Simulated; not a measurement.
A first try at an active-space calculation of H₂O₂, SMILES OO, using the program through its Python package.

`cas_h2o2.py`
```python
# -*- coding: utf-8 -*-
import logging
import sys

import dft as az

logging.basicConfig(stream=sys.stdout, format="%(name)s: %(message)s")
log = logging.getLogger("h2o2")
log.setLevel(logging.INFO)

BASIS_SET = "6-31G*"

molecule = (
    az.Crystal.molecule()
    .atom("O", (-0.2835, -0.6391, -0.1246))
    .atom("O", (0.2818, 0.6402, 0.126))
    .atom("H", (-0.0209, -1.1343, 0.662))
    .atom("H", (0.0226, 1.1333, -0.6634))
)

setup = molecule.calculation().basis(gaussian=BASIS_SET).correlation(active_electrons=2, active_orbitals=2)
for method in [None, "sc_nevpt2", "fic_mrcisd_q"]:
    summary = (setup if method is None else setup.correlation(method)).run().report
    space = summary["configurations"]
    state = space["states"][0]
    print(method or "casscf", f"total {summary['energy'] / 27.211386246:.6f} Ha, active-space state {state['energy']['hartree']:.6f} Ha, mean field {summary['reference_energy_ev'] / 27.211386246:.6f} Ha")
    print("  determinants", state["n_determinants"], " natural occupations", [round(n, 3) for n in space["natural_occupations"]])
print("effectively unpaired electrons, sum of min(n, 2 - n):", round(sum(min(n, 2 - n) for n in space["natural_occupations"]), 3))
```

```console
$ python cas_h2o2.py
Traceback (most recent call last):
  File "cas_h2o2.py", line 26, in <module>
    print(method or "casscf", f"total {summary['energy'] / 27.211386246:.6f} Ha, active-space state {state['energy']['hartree']:.6f} Ha, mean field {summary['reference_energy_ev'] / 27.211386246:.6f} Ha")
                                       ~~~~~~~^^^^^^^^^^
KeyError: 'energy'
```

What is wrong, and how is it mended?

The fault: the report has no such key (the free energy stands under free_energy_ev). Mended:

```diff
--- before
+++ after
@@ -25,3 +25,3 @@
     state = space["states"][0]
-    print(method or "casscf", f"total {summary['energy'] / 27.211386246:.6f} Ha, active-space state {state['energy']['hartree']:.6f} Ha, mean field {summary['reference_energy_ev'] / 27.211386246:.6f} Ha")
+    print(method or "casscf", f"total {summary['free_energy_ev'] / 27.211386246:.6f} Ha, active-space state {state['energy']['hartree']:.6f} Ha, mean field {summary['reference_energy_ev'] / 27.211386246:.6f} Ha")
     print("  determinants", state["n_determinants"], " natural occupations", [round(n, 3) for n in space["natural_occupations"]])
```

After the fix:

`python cas_h2o2.py` gives:
```text
casscf total -150.803088 Ha, active-space state -150.803088 Ha, mean field -150.762139 Ha
  determinants 4  natural occupations [1.938, 0.062]
sc_nevpt2 total -151.125753 Ha, active-space state -150.803088 Ha, mean field -150.762139 Ha
  determinants 4  natural occupations [1.938, 0.062]
fic_mrcisd_q total -151.144865 Ha, active-space state -150.803088 Ha, mean field -150.762139 Ha
  determinants 4  natural occupations [1.938, 0.062]
effectively unpaired electrons, sum of min(n, 2 - n): 0.125
```

Total energies depend on the basis set; only differences at equal settings carry meaning. The geometry is a force-field or estimated start, not a minimum of this method, and the basis set is short of its limit. The active space starts as a window about the frontier orbitals and is then optimised, not chosen by chemistry. Finished in 1 s on 1 thread of Arm Neoverse V2, on a shared host, peak memory 0.14 GiB.

(A comment or docstring line of the script was reworded after the run, the code is as it ran; lines on the test bed's own set-up are left out of the output.)
